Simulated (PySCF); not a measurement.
# FCI/STO-3G run of SiH4S (sulfanylsilane)

What is the vertical ionisation energy of SiH4S (sulfanylsilane) at FCI/STO-3G? 

Program for the calculation: PySCF 2.14.0.

6 further runs of the same task are left out: 6 set aside as unsound or not needed.

## Step 1: The molecule

SiH4S: 6 atoms, total charge 0, spin state singlet. SMILES: `[SiH3]S`. Geometry: relaxed at PBE0-D4/def2-TZVP.

Bond lengths: Si1–S2 2.137 Å, Si1–H3 1.485 Å, Si1–H4 1.482 Å, Si1–H5 1.485 Å, S2–H6 1.344 Å. Angles: Si1–S2–H6 94.7°, S2–Si1–H3 111.6°, S2–Si1–H4 104.8°, S2–Si1–H5 111.6°, H3–Si1–H4 110.0°, H3–Si1–H5 108.8°, H4–Si1–H5 110.0°.

## Step 2: A single-point energy at FCI/STO-3G

Contents of calc.py:

```python
from pyscf import gto, mcscf
from pyscf import fci

mol = gto.Mole()
mol.atom = [
    ('Si', (-0.169800, -0.263400, -0.436000)),
    ('S', (0.907300, -0.012600, 1.392800)),
    ('H', (-1.629800, -0.074300, -0.241600)),
    ('H', (0.108600, -1.658300, -0.852500)),
    ('H', (0.299800, 0.681200, -1.481100)),
    ('H', (0.526100, 1.263300, 1.572300)),
]
mol.charge = 0
mol.verbose = 3
mol.max_memory = 1860
mol.basis = 'sto-3g'
mol.build()

myscf = mol.RHF()
myscf.conv_tol = 1e-10
myscf.kernel()
if not myscf.converged:
    myscf = myscf.newton().run(myscf.mo_coeff, myscf.mo_occ)

cas = mcscf.CASCI(myscf, myscf.mo_coeff.shape[-1] - 10, (mol.nelec[0] - 10, mol.nelec[1] - 10))  # full CI above the frozen core
cas.fcisolver = fci.direct_spin0.FCI(mol)  # even spin states alone
cas.kernel()
print('<S^2> = %.4f' % cas.fcisolver.spin_square(cas.ci, cas.ncas, cas.nelecas)[0])
etot = cas.e_tot
print('E(%s) = %.9f' % ('FCI', etot))
```

On the command line:

```console
$ OMP_NUM_THREADS=1 python calc.py
```

What it wrote:

```text
converged SCF energy = -681.110713513736
CASCI E = -681.205581747307  E(CI) = -33.5223923072521  S^2 = 0.0000000
<S^2> = 0.0000
E(FCI) = -681.205581747
```

Run time: 6.3 s. Hardware: 1 thread of Arm Neoverse V2, shared host; peak memory 0.25 GiB.

## Step 3: The doublet cation, same level

Contents of calc.py:

```python
from pyscf import gto, scf, mcscf

mol = gto.M(
    atom='''
Si  -0.169800  -0.263400  -0.436000
S    0.907300  -0.012600   1.392800
H   -1.629800  -0.074300  -0.241600
H    0.108600  -1.658300  -0.852500
H    0.299800   0.681200  -1.481100
H    0.526100   1.263300   1.572300
''',
    spin=1,
    verbose=3,
    max_memory=1860,
    charge=1,
    basis='sto-3g',
)

mf = scf.ROHF(mol)
mf.conv_tol = 1e-10
mf.kernel()
if not mf.converged:
    mf = mf.newton().run(mf.mo_coeff, mf.mo_occ)

cas = mcscf.CASCI(mf, mf.mo_coeff.shape[-1] - 10, (mol.nelec[0] - 10, mol.nelec[1] - 10))  # full CI above the frozen core
cas.fix_spin_(ss=0.75)
cas.kernel()
e_tot = cas.e_tot
print('E(%s) = %.9f' % ('FCI', e_tot))
```

On the command line:

```console
$ OMP_NUM_THREADS=1 python calc.py
```

What it wrote:

```text
converged SCF energy = -680.893804299373
CASCI E = -680.988507275565  E(CI) = -33.3027780948554  S^2 = 0.7500000
E(FCI) = -680.988507276
```

Run time: 14 s. Hardware: 1 thread of Arm Neoverse V2, shared host; peak memory 0.28 GiB.

## Step 4: Outcome

At FCI/STO-3G, 10 core orbitals frozen:

```
                                                    quantity          value
                                 singlet SiH4S: total energy  -681.20558 Eh
         singlet SiH4S: dipole moment (Hartree–Fock density)         1.19 D
          singlet SiH4S: HOMO energy (Hartree–Fock orbitals)       -7.12 eV
          singlet SiH4S: LUMO energy (Hartree–Fock orbitals)       10.84 eV
        singlet SiH4S: HOMO–LUMO gap (Hartree–Fock orbitals)       17.96 eV
 singlet SiH4S: correlation energy (10 core orbitals frozen)      -94.9 mEh
                                doublet cation: total energy  -680.98851 Eh
doublet cation: correlation energy (10 core orbitals frozen)      -94.7 mEh
          vertical ionisation energy (to the doublet cation)       5.907 eV
```

**Reading.** Removing an electron at fixed nuclei costs 5.91 eV (570 kJ/mol). In a minimal basis such a difference can be off by several eV, whatever the method.
